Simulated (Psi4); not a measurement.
# doublet [C6H12]+: levels of theory compared

We compute a comparison of 4 runs (U-r2SCAN/6-31G*, UM06-L/6-31G*, UPBE0/6-31G*, UTPSS/6-31G*) of doublet [C6H12]+. 

Program for the calculation: Psi4 1.11.

## 1. The molecule

[C6H12]+ has 18 atoms, charge +1, and is taken as a doublet. SMILES of the parent species: `C1CCCCC1`. The coordinates come from a PBE0-D4/def2-TZVP relaxation. This is one conformer, not always the lowest. That shape belongs to the parent species and isn't relaxed for this state.

Some bond lengths: C1–C2 1.523 Å, C2–C3 1.523 Å, C3–C4 1.523 Å, C4–C5 1.523 Å, C1–C6 1.523 Å, C5–C6 1.523 Å, C1–H7 1.098 Å, C1–H8 1.094 Å, C2–H9 1.094 Å, C2–H10 1.098 Å, C3–H11 1.098 Å, C3–H12 1.094 Å, C4–H13 1.094 Å, C4–H14 1.098 Å, C5–H15 1.094 Å, C5–H16 1.098 Å. Some angles: C1–C2–C3 111.4°, C2–C1–C6 111.3°, C2–C3–C4 111.4°, C3–C4–C5 111.3°, C4–C5–C6 111.4°, C1–C6–C5 111.4°, C1–C2–H9 110.3°, C1–C2–H10 109.1°, C3–C2–H9 110.3°, C3–C2–H10 109.1°.

## 2. The energy at U-r2SCAN/6-31G(d) (spherical functions) (run 1)

Input file calc.inp:

```
memory 2.2 GB

molecule {
  1 2
  C     -1.27443130     2.11955462    -1.26643776
  C      1.41368522     2.37653847    -0.27094893
  C      2.76391343    -0.16476522    -0.23132137
  C      1.27443130    -2.11955462     1.26643776
  C     -1.41368522    -2.37653847     0.27094893
  C     -2.76391343     0.16476522     0.23132137
  H     -1.20834758     1.54254564    -3.25762328
  H     -2.23711448     3.94897958    -1.21756944
  H      2.47531446     3.73706569    -1.41015143
  H      1.35310060     3.14257675     1.65562685
  H      2.99958117    -0.83811243    -2.17894871
  H      4.66639521     0.04401172     0.55151657
  H      2.23711448    -3.94897958     1.21756944
  H      1.20834758    -1.54254564     3.25762328
  H     -2.47531446    -3.73706569     1.41015143
  H     -1.35310060    -3.14257675    -1.65562685
  H     -2.99958117     0.83811243     2.17894871
  H     -4.66639521    -0.04401172    -0.55151657
  units au
  symmetry c1
}

set {
  basis 6-31G*
  reference uks
  puream true
  e_convergence 1e-09
  d_convergence 1e-08
  scf_type pk
  dft_radial_points 99
  dft_spherical_points 590
  maxiter 100
}

energy_value, wavefunction = energy("r2scan", return_wfn=True)
print_variables()
```

The run is started by

```
$ psi4 calc.inp calc.out -n 1
```

calc.out:

```text
[...]
  Running in c1 symmetry.
[...]
  Nuclear repulsion =  256.997799279480262
[...]
  Multiplicity = 2
[...]
  Nalpha       = 24
  Nbeta        = 23
[...]
    Number of basis functions: 108
[...]
   @UKS iter   1:  -234.95426308986413    2.20794e-01   7.77333e-03 DIIS/ADIIS
[...]
   @UKS iter  19:  -235.35155695037929   -1.73372e-12   5.63358e-09 DIIS
[...]
   @S^2 Observed:                7.526585561E-01
[...]
    Orbital Energies [Eh]
    ---------------------
    Alpha Occupied:
       1A    -10.253724     2A    -10.253707     3A    -10.253642
       4A    -10.253616     5A    -10.251251     6A    -10.251245
       7A     -1.018508     8A     -0.927792     9A     -0.926276
      10A     -0.792909    11A     -0.785907    12A     -0.722887
      13A     -0.666188    14A     -0.624711    15A     -0.611821
      16A     -0.611283    17A     -0.570716    18A     -0.567675
      19A     -0.557991    20A     -0.513336    21A     -0.511507
      22A     -0.496828    23A     -0.483146    24A     -0.478219
    Alpha Virtual:
      25A     -0.102159    26A     -0.080669    27A     -0.049874
[...]
  @UKS Final Energy:  -235.35155695037929
   => Energetics <=
    Nuclear Repulsion Energy =            256.9977992794802617
    One-Electron Energy =                -814.6158033815549970
    Two-Electron Energy =                 358.9045173087929470
    DFT Exchange-Correlation Energy =     -36.6380701570974452
    Empirical Dispersion Energy =           0.0000000000000000
    VV10 Nonlocal Energy =                  0.0000000000000000
    Total Energy =                       -235.3515569503792904
[...]
 Multipole Moments:
 ------------------------------------------------------------------------------------
     Multipole            Electronic (a.u.)      Nuclear  (a.u.)        Total (a.u.)
 ------------------------------------------------------------------------------------
 L = 1.  Multiply by 2.5417464519 to convert [e a0] to [Debye]
 Dipole X            :          0.0000001           -0.0000000            0.0000001
 Dipole Y            :         -0.0000000            0.0000000           -0.0000000
 Dipole Z            :          0.0000000           -0.0000000            0.0000000
 Magnitude           :                                                    0.0000001
[...]
```

Run time: 7.8 min. Hardware: 1 thread of AMD EPYC 7R43 (Zen 3), shared host; peak memory 1.1 GiB.

## 3. The energy at UM06-L/6-31G(d) (spherical functions) (run 2)

Input file c6h12.xyz:

```xyz
18
C6H12
C     -0.674400     1.121620    -0.670170
C      0.748090     1.257610    -0.143380
C      1.462600    -0.087190    -0.122410
C      0.674400    -1.121620     0.670170
C     -0.748090    -1.257610     0.143380
C     -1.462600     0.087190     0.122410
H     -0.639430     0.816280    -1.723860
H     -1.183830     2.089710    -0.644310
H      1.309880     1.977570    -0.746220
H      0.716030     1.662980     0.876120
H      1.587310    -0.443510    -1.153050
H      2.469350     0.023290     0.291850
H      1.183830    -2.089710     0.644310
H      0.639430    -0.816280     1.723860
H     -1.309880    -1.977570     0.746220
H     -0.716030    -1.662980    -0.876120
H     -1.587310     0.443510     1.153050
H     -2.469350    -0.023290    -0.291850
```

Input file run.py:

```python
import numpy as np
from ase.calculators.psi4 import Psi4
from ase.io import read

atoms = read('c6h12.xyz')
calc = Psi4(atoms=atoms, method='m06-l', basis='6-31G*', memory='2200MB', num_threads=1, charge=1, multiplicity=2, label='psi4-calc', reference='uks')
calc.psi4.set_options({'puream': True, 'e_convergence': 1e-09, 'd_convergence': 1e-08, 'scf_type': 'pk', 'dft_radial_points': 99, 'dft_spherical_points': 590, 'maxiter': 100})
atoms.calc = calc

print(f'energy: {atoms.get_potential_energy():.6f} eV')
```

The run is started by

```
$ python run.py
```

psi4-calc.dat:

```text
[...]
  Running in c1 symmetry.
[...]
  Nuclear repulsion =  256.997799272149564
[...]
  Multiplicity = 2
[...]
  Nalpha       = 24
  Nbeta        = 23
[...]
    Number of basis functions: 108
[...]
   @UKS iter   1:  -235.11302251002681    1.16111e-01   7.24129e-03 ADIIS/DIIS
[...]
   @UKS iter  17:  -235.46634058978134   -5.40012e-12   7.91998e-09 DIIS
[...]
   @S^2 Observed:                7.518937889E-01
[...]
    Orbital Energies [Eh]
    ---------------------
    Alpha Occupied:
       1A    -10.268581     2A    -10.268568     3A    -10.268478
       4A    -10.268462     5A    -10.266382     6A    -10.266377
       7A     -1.016291     8A     -0.926337     9A     -0.924981
      10A     -0.789967    11A     -0.783955    12A     -0.718329
      13A     -0.659215    14A     -0.619140    15A     -0.608310
      16A     -0.607479    17A     -0.567911    18A     -0.563881
      19A     -0.557190    20A     -0.512072    21A     -0.511062
      22A     -0.493589    23A     -0.481901    24A     -0.479856
    Alpha Virtual:
      25A     -0.095938    26A     -0.081106    27A     -0.046417
[...]
  @UKS Final Energy:  -235.46634058978134
   => Energetics <=
    Nuclear Repulsion Energy =            256.9977992721495639
    One-Electron Energy =                -814.6288739713763789
    Two-Electron Energy =                 358.9554001834129622
    DFT Exchange-Correlation Energy =     -36.7906660739674933
    Empirical Dispersion Energy =           0.0000000000000000
    VV10 Nonlocal Energy =                  0.0000000000000000
    Total Energy =                       -235.4663405897813391
[...]
 Multipole Moments:
 ------------------------------------------------------------------------------------
     Multipole            Electronic (a.u.)      Nuclear  (a.u.)        Total (a.u.)
 ------------------------------------------------------------------------------------
 L = 1.  Multiply by 2.5417464519 to convert [e a0] to [Debye]
 Dipole X            :         -0.0000000            0.0000000           -0.0000000
 Dipole Y            :          0.0000000           -0.0000000            0.0000000
 Dipole Z            :         -0.0000000            0.0000000           -0.0000000
 Magnitude           :                                                    0.0000000
[...]
```

On the terminal:

```text
energy: -6407.365490 eV
```

It took 8.4 min on 1 thread of AMD EPYC 7R43 (Zen 3), shared host; peak memory 1.1 GiB.

Run 3 isn't shown in full; the table further down has it.

## 4. Energy and forces at UTPSS/6-31G(d) (spherical functions) (run 4)

Input file input.json:

```json
{
  "schema_name": "qcschema_input",
  "schema_version": 1,
  "molecule": {
    "schema_name": "qcschema_molecule",
    "schema_version": 2,
    "symbols": ["C", "C", "C", "C", "C", "C", "H", "H", "H", "H", "H", "H", "H", "H", "H", "H", "H", "H"],
    "geometry": [-1.2744313, 2.11955462, -1.26643776, 1.41368522, 2.37653847, -0.27094893, 2.76391343, -0.16476522, -0.23132137, 1.2744313, -2.11955462, 1.26643776, -1.41368522, -2.37653847, 0.27094893, -2.76391343, 0.16476522, 0.23132137, -1.20834758, 1.54254564, -3.25762328, -2.23711448, 3.94897958, -1.21756944, 2.47531446, 3.73706569, -1.41015143, 1.3531006, 3.14257675, 1.65562685, 2.99958117, -0.83811243, -2.17894871, 4.66639521, 0.04401172, 0.55151657, 2.23711448, -3.94897958, 1.21756944, 1.20834758, -1.54254564, 3.25762328, -2.47531446, -3.73706569, 1.41015143, -1.3531006, -3.14257675, -1.65562685, -2.99958117, 0.83811243, 2.17894871, -4.66639521, -0.04401172, -0.55151657],
    "molecular_charge": 1,
    "molecular_multiplicity": 2,
    "fix_symmetry": "c1"
  },
  "driver": "gradient",
  "model": {
    "method": "tpss",
    "basis": "6-31G*"
  },
  "keywords": {
    "reference": "uks",
    "puream": true,
    "e_convergence": 1e-09,
    "d_convergence": 1e-08,
    "scf_type": "pk",
    "dft_radial_points": 99,
    "dft_spherical_points": 590,
    "maxiter": 100
  }
}
```

The run is started by

```
$ psi4 --qcschema input.json -n 1 --memory 2200MB
```

stdout:

```text
[...]
  Running in c1 symmetry.
[...]
  Nuclear repulsion =  256.997799279480262
[...]
  Multiplicity = 2
[...]
  Nalpha       = 24
  Nbeta        = 23
[...]
    Number of basis functions: 108
[...]
   @UKS iter   1:  -235.11412683910046    2.30339e-01   8.16722e-03 ADIIS/DIIS
[...]
   @UKS iter  18:  -235.55621377077117   -2.55795e-13   7.19914e-09 DIIS
[...]
   @S^2 Observed:                7.517932923E-01
[...]
  @UKS Final Energy:  -235.55621377077117
   => Energetics <=
    Nuclear Repulsion Energy =            256.9977992794802617
    One-Electron Energy =                -814.6763333512642475
    Two-Electron Energy =                 359.0031301273165809
    DFT Exchange-Correlation Energy =     -36.8808098263037039
    Empirical Dispersion Energy =           0.0000000000000000
    VV10 Nonlocal Energy =                  0.0000000000000000
    Total Energy =                       -235.5562137707711656
[...]
 Multipole Moments:
 ------------------------------------------------------------------------------------
     Multipole            Electronic (a.u.)      Nuclear  (a.u.)        Total (a.u.)
 ------------------------------------------------------------------------------------
 L = 1.  Multiply by 2.5417464519 to convert [e a0] to [Debye]
 Dipole X            :         -0.0000002           -0.0000000           -0.0000002
 Dipole Y            :         -0.0000001            0.0000000           -0.0000001
 Dipole Z            :          0.0000000           -0.0000000            0.0000000
 Magnitude           :                                                    0.0000002
[...]
  -Total Gradient:
     Atom            X                  Y                   Z
    ------   -----------------  -----------------  -----------------
       1       -0.021915210269     0.044203543263     0.012615722618
       2        0.019193439395    -0.044714242826    -0.020981516959
       3       -0.022262354067     0.043092978871     0.021354889944
       4        0.021915214267    -0.044203541051    -0.012615723063
       5       -0.019193439431     0.044714248881     0.020981521907
       6        0.022262358206    -0.043092983042    -0.021354895286
       7        0.000004361138     0.000444364059     0.001995168125
       8        0.005436215773    -0.012793756800    -0.011186473784
       9       -0.012416912789     0.002670205692     0.002492122429
      10        0.000990402419    -0.003446473421    -0.000852546861
      11       -0.002120004918     0.002847207035     0.000987667586
      12       -0.005038180013    -0.011906155125    -0.000388596162
[...]
```

It took 5.5 min on 1 thread of AMD EPYC 7R43 (Zen 3), shared host; peak memory 1.1 GiB.

## 5. The series

| run | level | task | energy (Eh) | HOMO energy (eV) | LUMO energy (eV) | ⟨S²⟩ | wall time |
| --- | --- | --- | --- | --- | --- | --- | --- |
| 1 | U-r2SCAN/6-31G* (spherical functions) | energy | -235.351557 | -12.90 | -12.66 | 0.753 | 7.8 min |
| 2 | UM06-L/6-31G* (spherical functions) | energy | -235.466341 | -12.88 | -12.71 | 0.752 | 8.4 min |
| 3 | UPBE0/6-31G* (spherical functions) | energy | -235.211568 | -13.97 | -12.16 | 0.753 | 4.9 min |
| 4 | UTPSS/6-31G* (spherical functions) | gradient | -235.556214 | -12.72 | -12.57 | 0.752 | 5.5 min |

## 6. What came out

| quantity | value |
| --- | --- |
| run 4: total energy | -235.55621 Eh |
| run 4: HOMO energy (highest over α and β) | -12.72 eV |
| run 4: LUMO energy (lowest over α and β) | -12.57 eV |
| run 4: ⟨S²⟩ | 0.752 |
| run 4: largest force on an atom | 2.725 eV/Å |

Totals of different functionals can't be ranked against each other. All runs together took 27 min, the longest 8.4 min.
